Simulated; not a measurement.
# Molecular dynamics of ClFHSi

The input (input.yaml):

```yaml
crystal:
  periodic: [false, false, false]
  atoms:
    - { symbol: F, position_ang: [-1.054482, -0.377392, 1.109601] }
    - { symbol: Si, position_ang: [-0.254408, -0.258535, -0.315544] }
    - { symbol: Cl, position_ang: [1.777014, -0.513223, 0.039033] }
    - { symbol: H, position_ang: [-0.468123, 1.149151, -0.83309] }
magnetization:
  spin_polarized: true
  initial_magnetization: 1
basis:
  gaussian: { orbitals: def2-SVP }
hamiltonian:
  xc: pbe
md:
  timestep: 0.5
  n_steps: 150
  ensemble: nve
  temperature: 300.0
  initial_velocities: maxwell_boltzmann
  seed: 86962
```

Command:

```bash
$ dft run input.yaml --threads 1 --pin off --max-ram 2048MiB --backend cpu --events-out ev --progress --plain --runs-dir out
```

It starts from a relaxed structure.

Output, in part (one step line in 6, the closing report, with atoms numbered from 0):

```
md step     0: t =     0.00 fs  T =   300.0 K  F+E_penalty+E_count = -23114.31301780 eV  E_kin = 0.077556 eV  conserved = -23114.23546181 eV  (26 SCF iters)
md step     6: t =     3.00 fs  T =   266.5 K  F+E_penalty+E_count = -23114.30435166 eV  E_kin = 0.068902 eV  conserved = -23114.23544960 eV  (23 SCF iters)
md step    12: t =     6.00 fs  T =   186.4 K  F+E_penalty+E_count = -23114.28360747 eV  E_kin = 0.048178 eV  conserved = -23114.23542923 eV  (24 SCF iters)
md step    18: t =     9.00 fs  T =   101.6 K  F+E_penalty+E_count = -23114.26166840 eV  E_kin = 0.026256 eV  conserved = -23114.23541229 eV  (21 SCF iters)
md step    24: t =    12.00 fs  T =    48.9 K  F+E_penalty+E_count = -23114.24804262 eV  E_kin = 0.012638 eV  conserved = -23114.23540448 eV  (19 SCF iters)
md step    30: t =    15.00 fs  T =    45.2 K  F+E_penalty+E_count = -23114.24709832 eV  E_kin = 0.011689 eV  conserved = -23114.23540975 eV  (20 SCF iters)
md step    36: t =    18.00 fs  T =    80.2 K  F+E_penalty+E_count = -23114.25614507 eV  E_kin = 0.020722 eV  conserved = -23114.23542298 eV  (23 SCF iters)
md step    42: t =    21.00 fs  T =   127.0 K  F+E_penalty+E_count = -23114.26827703 eV  E_kin = 0.032842 eV  conserved = -23114.23543472 eV  (23 SCF iters)
md step    48: t =    24.00 fs  T =   161.6 K  F+E_penalty+E_count = -23114.27722306 eV  E_kin = 0.041784 eV  conserved = -23114.23543919 eV  (27 SCF iters)
md step    54: t =    27.00 fs  T =   175.9 K  F+E_penalty+E_count = -23114.28091062 eV  E_kin = 0.045477 eV  conserved = -23114.23543342 eV  (24 SCF iters)
md step    60: t =    30.00 fs  T =   181.7 K  F+E_penalty+E_count = -23114.28239207 eV  E_kin = 0.046965 eV  conserved = -23114.23542737 eV  (23 SCF iters)
md step    66: t =    33.00 fs  T =   191.1 K  F+E_penalty+E_count = -23114.28483771 eV  E_kin = 0.049407 eV  conserved = -23114.23543088 eV  (23 SCF iters)
md step    72: t =    36.00 fs  T =   198.5 K  F+E_penalty+E_count = -23114.28674502 eV  E_kin = 0.051306 eV  conserved = -23114.23543945 eV  (26 SCF iters)
md step    78: t =    39.00 fs  T =   187.5 K  F+E_penalty+E_count = -23114.28392207 eV  E_kin = 0.048479 eV  conserved = -23114.23544325 eV  (23 SCF iters)
md step    84: t =    42.00 fs  T =   150.8 K  F+E_penalty+E_count = -23114.27441873 eV  E_kin = 0.038982 eV  conserved = -23114.23543677 eV  (23 SCF iters)
md step    90: t =    45.00 fs  T =   102.1 K  F+E_penalty+E_count = -23114.26181250 eV  E_kin = 0.026389 eV  conserved = -23114.23542387 eV  (23 SCF iters)
md step    96: t =    48.00 fs  T =    68.0 K  F+E_penalty+E_count = -23114.25298349 eV  E_kin = 0.017569 eV  conserved = -23114.23541491 eV  (22 SCF iters)
md step   102: t =    51.00 fs  T =    67.8 K  F+E_penalty+E_count = -23114.25294585 eV  E_kin = 0.017532 eV  conserved = -23114.23541391 eV  (22 SCF iters)
md step   108: t =    54.00 fs  T =   103.6 K  F+E_penalty+E_count = -23114.26220177 eV  E_kin = 0.026780 eV  conserved = -23114.23542218 eV  (23 SCF iters)
md step   114: t =    57.00 fs  T =   157.8 K  F+E_penalty+E_count = -23114.27623798 eV  E_kin = 0.040805 eV  conserved = -23114.23543335 eV  (23 SCF iters)
md step   120: t =    60.00 fs  T =   206.8 K  F+E_penalty+E_count = -23114.28890282 eV  E_kin = 0.053463 eV  conserved = -23114.23543938 eV  (23 SCF iters)
md step   126: t =    63.00 fs  T =   235.7 K  F+E_penalty+E_count = -23114.29637341 eV  E_kin = 0.060931 eV  conserved = -23114.23544206 eV  (23 SCF iters)
md step   132: t =    66.00 fs  T =   238.3 K  F+E_penalty+E_count = -23114.29704314 eV  E_kin = 0.061602 eV  conserved = -23114.23544091 eV  (22 SCF iters)
md step   138: t =    69.00 fs  T =   216.5 K  F+E_penalty+E_count = -23114.29141273 eV  E_kin = 0.055975 eV  conserved = -23114.23543793 eV  (22 SCF iters)
md step   144: t =    72.00 fs  T =   175.8 K  F+E_penalty+E_count = -23114.28089228 eV  E_kin = 0.045456 eV  conserved = -23114.23543599 eV  (22 SCF iters)
md step   150: t =    75.00 fs  T =   121.3 K  F+E_penalty+E_count = -23114.26677509 eV  E_kin = 0.031347 eV  conserved = -23114.23542833 eV  (27 SCF iters)
Total energy: -23114.26680083 eV, -849.4336375178 hartree
Atom 0 at    -1.055911    -0.373488     1.109677 Å, force    -0.091615    -0.137947     0.151820 eV/Å
Atom 1 at    -0.287507    -0.254415    -0.326264 Å, force     0.842872    -0.039651     0.191263 eV/Å
Atom 2 at     1.807579    -0.518918     0.045932 Å, force    -0.917813     0.182323    -0.223586 eV/Å
Atom 3 at    -0.593924     1.161079    -0.778463 Å, force     0.166556    -0.004726    -0.119497 eV/Å
Dipole moment:    -0.137219     0.065164    -0.263240 e Å
```

The run went to its last step. The conserved energy stayed within 0.015 meV per atom of its start (net change 0.0085 meV per atom), so the integration is sound. Over the second half the temperature averaged 0.53 of the 300 K drawn at the start: a run that starts near a minimum puts about half its kinetic energy into the potential. A run of 0.075 ps of so small a system gives no equilibrium averages.

The same pairs are bonded in the first frame and the last. Pairs count as bonded within 1.25 times the sum of covalent radii (0.12 Å more for H–H).

Last frame:

```xyz
4
Properties=species:S:1:pos:R:3
F -1.056 -0.373 1.110
Si -0.287 -0.254 -0.326
Cl 1.808 -0.519 0.046
H -0.594 1.161 -0.778
```

Run time: 3 min on 1 thread of Intel(R) Xeon(R) Platinum 8488C (Sapphire Rapids) (shared host), peak memory 0.13 GiB.
